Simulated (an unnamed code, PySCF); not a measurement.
Gas-phase reaction in SMILES: OCO → [OH] (HO) + [CH2]O (the C-O bond at the site shown breaks; other sites are not compared here)
Each molecule is optimised on its own at B3LYP-D3(BJ)/def2-TZVP (unnamed code), one conformer each, not searched for the lowest.

Quantity: bond dissociation energy (enthalpy at 298 K, with B3LYP-D3(BJ) rigid-rotor harmonic-oscillator terms from PySCF), in kcal/mol. Cores are frozen in the correlated levels unless marked. Open shells are spin-unrestricted. Spin-orbit coupling is left out. No relativistic terms. Basis-set limits of correlation are two-point, X^-3; Hartree-Fock from the larger set. The bracket is a focal-point correction in the basis named.

From measured enthalpies of formation at 298 K: 99.4 kcal/mol (OCO -93.8, ATcT 1.112; [OH] (HO) 9.4, G2/97 table; [CH2]O -3.8, ATcT 1.112). It holds spin-orbit effects, and any other conformers, which the calculations lack, and core correlation, which the frozen-core levels lack. This is an older compilation, not checked against later work.

```csv
level,program,bond dissociation energy (kcal/mol),error against measurement
HF/cc-pVDZ,unnamed code,61.4,-38.0
HF/cc-pwCVTZ,unnamed code,61.5,-37.9
HF/cc-pVQZ,unnamed code,61.1,-38.3
BLYP-D3(BJ)/def2-TZVPD,unnamed code + dftd3,93.1,-6.3
BLYP-D4/def2-TZVPD,unnamed code + dftd4,93.3,-6.1
r2SCAN-D3(BJ)/def2-TZVPD,unnamed code + dftd3,92.5,-6.9
PBE0/STO-3G,unnamed code,96.6,-2.8
PBE0-D4/def2-TZVP,unnamed code + dftd4,96.0,-3.4
HSE06-D4/def2-TZVPD,unnamed code + dftd4,95.6,-3.8
LC-wPBE-D3(BJ)/def2-TZVPD,unnamed code + dftd3,95.6,-3.8
B2PLYP-D3(BJ)/def2-TZVPD,unnamed code + dftd3,95.5,-3.9
MP2/aug-cc-pVDZ,unnamed code,101.1,1.7
MP2/aug-cc-pVTZ,unnamed code,104.6,5.2
RI-MP2/cc-pVTZ,unnamed code,104.2,4.8
RI-MP2/cc-pVQZ,unnamed code,105.9,6.5
SCS-MP2/STO-3G,unnamed code,82.4,-17.0
CCSD/6-31G,unnamed code,78.8,-20.6
CCSD/cc-pVDZ,unnamed code,90.7,-8.7
CCSD/cc-pwCVTZ,unnamed code,93.9,-5.5
CCSD(T)/aug-cc-pVDZ,unnamed code,93.7,-5.7
"RI-MP2/CBS(aug-cc-pVTZ,aug-cc-pVQZ)+[CCSD(T)-MP2]/aug-cc-pVTZ",unnamed code,99.4,0.0
```
